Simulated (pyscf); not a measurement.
H₂C=CH–SH (SMILES C=CS) → H₂S (SMILES S) + HC≡CH (SMILES C#C), an elimination (singlet surface; C–S, C–H broken, H–S formed). Optimised with ωB97X-D3(BJ)/def2-SVP in PySCF. MP2 and CC: frozen core, UHF for open shells. ΔMP2 is the change of the MP2 total energy from the triple- to the quadruple-zeta basis. Energies in eV from the reactant's lowest minimum found.

Small-basis levels: PySCF, no dispersion term, spherical d functions. AM1 to PM7: differences of heats of formation from MOPAC. GFN2-xTB: tblite. Cost: rough CPU time at the saddle relative to B3LYP/6-31G*, from one job on a shared machine.

```tsv
level	barrier	reaction energy	cost
HF/STO-3G	___	+2.51	0.09
HF/6-31G*	4.76	+1.57	0.1
MP2/6-31G*	4.28	+1.65	0.1
BP86/6-31G*	3.63	+1.91	2
PBE/6-31G*	3.69	+2.02	1
B3LYP/3-21G	3.43	+1.65	0.8
B3LYP/6-31G*	3.88	+1.79	1
B3LYP/6-311+G**	3.72	+1.48	2
PBE/def2-SVP	3.65	+1.90	2
B3LYP/def2-SVP	3.87	+1.67	1
GFN2-xTB	3.31	+1.67	–
PM6	___	+1.71	–
CCSD(T)/def2-TZVPP + ΔMP2(QZVPP)	___	+1.51	–
```

Question: Some entries are withheld; supply them.

Answer: 
- HF/STO-3G, barrier: 6.95
- PM6, barrier: 3.59
- CCSD(T)/def2-TZVPP + ΔMP2(QZVPP), barrier: 3.89

Against the last row the barrier runs from -0.58 (GFN2-xTB) to +3.06 eV (HF/STO-3G). CCSD(T)/def2-TZVPP + ΔMP2(QZVPP) has limits of its own. This is the saddle that the search found; another between the same sides may lie lower. The CCSD(T) − MP2 part came from the unnamed code, without density fitting, on the same reference.
